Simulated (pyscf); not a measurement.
# Routes from H₂S + silylene (SiH₂) [singlet]

Candidate steps break at most two bonds and form at most two. Each was searched with GFN2-xTB (tblite) first. Optimised with ωB97X-D3(BJ)/def2-SVP in PySCF. Energies: ωB97M-D3(BJ)/def2-TZVP, kcal/mol, from the separated reactants, singlet surface; ΔG‡ with ideal gas, 1 atm, RRHO with modes under 100 cm⁻¹ raised to 100, one conformer, R ln 2 for chiral ones without a mode under 150 cm⁻¹.

```json
[
 {"products": ":HSi–SH [singlet] + H₂", "type": "four-centre exchange", "ΔE‡": "-3.9", "ΔE": "-25.8", "ΔG‡ 298 K": "6.7", "ΔG‡ 900 K": "27.2", "ν‡ (cm⁻¹)": "1163i"},
 {"products": "H₂Si=S + H₂", "type": "concerted two-bond exchange", "ΔE‡": "28.2", "ΔE": "-35.1", "ΔG‡ 298 K": "37.7", "ΔG‡ 900 K": "58.0", "ν‡ (cm⁻¹)": "1415i"}
]
```

Row 1: On the reactant side the descent ends in an adduct with a S–Si contact, 21.9 kcal/mol under the separated species and 15.1 kcal/mol under the saddle at ωB97X-D3(BJ)/def2-TZVP. Row 2: On the reactant side the descent ends in an adduct with a S–Si contact, 21.9 kcal/mol under the separated species and 47.3 kcal/mol under the saddle at ωB97X-D3(BJ)/def2-TZVP. 

Candidates for which no direct saddle was found, with how the search ended (this doesn't prove that none exists):
- H₃Si–SH: the search ended at a point with two imaginary modes (43i and 24i cm⁻¹), which is no transition state

Plain bond fissions and candidates not yet searched are not listed, and one of them may be faster. Each barrier is that of the saddle found; lower ones may exist.
